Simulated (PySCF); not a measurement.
Isomers of C4H3ClS, one conformer each; single-point electronic energies without zero-point terms and without any empirical dispersion term.

Computed with PySCF at wB97X-D/pcSseg-2, non-relativistic, each on one gas-phase PBE0-D3(BJ)/def2-TZVP geometry that isn't relaxed in the solvent. The solvent is an IEF-PCM continuum (Bondi radii, 1.10 Å for H, scaled by 1.2). Only the electrostatic response of the medium enters.

```csv
isomer,"relative energy, gas (kcal/mol)",dipole (D)
3-chlorothiophene (`Clc1ccsc1`),0.0,1.35
2-chlorothiophene (`Clc1cccs1`),2.5,1.65
```

Task: How do the relative energies look in chloroform (ε = 4.711)?

Result: 
```
                         isomer  relative energy, solvent (kcal/mol)  E(solvent) − E(gas) (kcal/mol)  dipole in solvent (D)
3-chlorothiophene (`Clc1ccsc1`)                                  0.0                            -2.1                   1.67
2-chlorothiophene (`Clc1cccs1`)                                  2.9                            -1.8                   2.06
```

The order is unchanged. 3-chlorothiophene (`Clc1ccsc1`) gains most from the continuum, while 2-chlorothiophene (`Clc1cccs1`) has the largest gas-phase dipole. The gains span 0.3 kcal/mol, the gas-phase energies 2.5 kcal/mol.

Time and hardware: 4 timed runs behind this (wB97X-D/pcSseg-2 NMR shielding; inputs of 9 atoms) took 68 to 72 s of wall time each, on one thread of Arm Neoverse N1. The hosts were shared with other jobs.
